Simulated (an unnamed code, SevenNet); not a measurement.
# Chalcopyrite AgGaSe2: equilibrium volume per atom by level of theory

No measured value is used here.

```
level (code)           value (Å³/atom)
---------------------  ---------------
SevenNet-0                       25.81
LDA (unnamed code)                     23.46
BLYP (unnamed code)                    27.50
PBE (unnamed code)                       [?]
PBE-D3(BJ) (unnamed code)                [?]
PBE-D4 (unnamed code)                  24.54
r²SCAN-D4 (unnamed code)               24.54
r²SCAN+rVV10 (unnamed code)            24.47
```

Task: Some entries are withheld; supply them.

Result: 
- PBE (unnamed code), value (Å³/atom): 25.73
- PBE-D3(BJ) (unnamed code), value (Å³/atom): 24.65

BLYP: the cell is over a tenth larger than the published one in the same chalcopyrite structure; BLYP is known to overestimate the volumes of many solids. Cutoffs differ between the levels. The unnamed code's density-functional and Hartree–Fock values are scalar-relativistic unless marked +SOC, with PAW data made under PBE.

Machine-learned potentials (SevenNet-0) are trained on DFT data: a solid inside that data is no test of them.
